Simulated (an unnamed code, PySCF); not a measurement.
Complex: C2H4 (SMILES C=C) (first 6 atoms) with CH2O (SMILES C=O); geometry from B3LYP-D3(BJ)/def2-TZVP, rigid monomers moved along the line of their centres of mass till C2···C7 is 2.96 Å.
(charge 0, multiplicity 1):
```json
[
 {"atom": "C", "x (Å)": "-0.6414", "y (Å)": "-0.4697", "z (Å)": "0.3149"},
 {"atom": "C", "x (Å)": "0.2091", "y (Å)": "0.5451", "z (Å)": "0.2464"},
 {"atom": "H", "x (Å)": "-0.3536", "y (Å)": "-1.4234", "z (Å)": "0.7403"},
 {"atom": "H", "x (Å)": "-1.6558", "y (Å)": "-0.3890", "z (Å)": "-0.0569"},
 {"atom": "H", "x (Å)": "-0.0744", "y (Å)": "1.4980", "z (Å)": "-0.1843"},
 {"atom": "H", "x (Å)": "1.2247", "y (Å)": "0.4600", "z (Å)": "0.6134"},
 {"atom": "C", "x (Å)": "-0.1825", "y (Å)": "0.2085", "z (Å)": "3.1605"},
 {"atom": "O", "x (Å)": "0.7098", "y (Å)": "-0.5057", "z (Å)": "3.5252"},
 {"atom": "H", "x (Å)": "-0.0255", "y (Å)": "1.2800", "z (Å)": "2.9332"},
 {"atom": "H", "x (Å)": "-1.2182", "y (Å)": "-0.1594", "z (Å)": "3.0326"}
]
```

Interaction energies are E(AB) − E(A) − E(B) at the monomers' geometry in the complex; basis-set methods are counterpoise corrected. Rows marked so take none.

Rows in 3-21G, 6-31G* carry no dispersion term and start afresh at each structure (6-31G* with six Cartesian d functions).

Codes used: the unnamed code with Gaussian orbitals; PySCF for 3-21G rows, 6-31G* rows. Values without a source in brackets are computed.

Problem. One of these levels gives 1.11 kcal/mol for the interaction energy. Which?
A. BP86/6-31G* (no counterpoise)
B. HF/aug-cc-pVDZ
C. B3LYP/6-31G*
D. B3LYP/3-21G (no counterpoise)

Solution. C, B3LYP/6-31G*. The others give 2.70 (HF/aug-cc-pVDZ), -0.08 (BP86/6-31G* (no counterpoise)), -0.43 (B3LYP/3-21G (no counterpoise))
